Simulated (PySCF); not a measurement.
C₂H₃O (SMILES C[C-]=O), charge -1, singlet, at a GFN2-xTB geometry. Base run: MP2/cc-pVDZ run with PySCF.

Input for PySCF:
```python
from pyscf import gto, scf, mp

mol = gto.M(
    atom='''
O     1.20222232    0.35798886    0.02041500
C    -0.02392463    0.67055660   -0.01272229
C    -0.96955705   -0.66523219   -0.00962122
H    -0.42231874   -1.62047315    0.01999328
H    -1.63707983   -0.62162665    0.85936536
H    -1.59748991   -0.65375760   -0.90861757
''',
    basis='cc-pvdz',
    charge=-1,
    verbose=5,
)

mf = scf.RHF(mol)
mf.kernel()

pt = mp.MP2(mf)
pt.kernel()
print('E(MP2) = %.10f' % pt.e_tot)
mf.analyze()
```

The base run was repeated with changes; each row names its change, and settings that it needs were set with it.

```
change                         ΔE vs base (eV)  SCF-reference <S^2>  SCF cycles
-----------------------------  ---------------  -------------------  ----------
base                                      0.00                0.000          11
charge = -1; multiplicity = 3             1.90                2.025          17
charge = 0; multiplicity = 4              5.10                3.762          17
charge = -1; multiplicity = 5             9.63                6.016          20
charge = 1; multiplicity = 1              8.35                0.000          13
reference = unrestricted                  0.00                0.000          16
charge = 0; multiplicity = 2                 ?                    ?          21
charge = -2; multiplicity = 2            10.10                0.775          16
```

**Question.** Fill in the missing entries.

**Answer.** 
- charge = 0; multiplicity = 2, ΔE vs base (eV): -0.33
- charge = 0; multiplicity = 2, SCF-reference <S^2>: 0.772

Open shells are given as the SCF converged; they aren't shown to be the lowest states, and a large step between rows can be another state.

All states are at the same geometry, so the differences are vertical. Another spin state of an ion may lie lower. Anions depend strongly on diffuse functions, and one that lies above the neutral species isn't bound at this level. A row whose <S^2> is well above S(S+1) is a mixture of spin states.
